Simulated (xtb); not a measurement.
xtb input:

```bash
xtb mol.xyz --gfn 1 --opt tight --chrg 0 --uhf 0
```
mol.xyz:
```
13

C      0.00000000    -0.00000000     0.00000000
C     -0.00417723     0.75450823     1.26976351
C     -0.00404543    -0.77165127     1.25941949
C      0.76720458     0.00862060    -1.26211027
C     -0.75898192     0.00852243    -1.26707274
H     -0.91665785     1.25361755     1.57173539
H      0.90625614     1.25373480     1.57766269
H     -0.91643948    -1.27496555     1.55459713
H      0.90647452    -1.27484830     1.56052443
H      1.26948429    -0.90074418    -1.56819650
H      1.26932686     0.92213758    -1.55584135
H     -1.25914353    -0.90090683    -1.57641846
H     -1.25930095     0.92197493    -1.56406331
```

Q: What final total energy does it print?

A: -14.83040 Eh (GFN1-xTB).
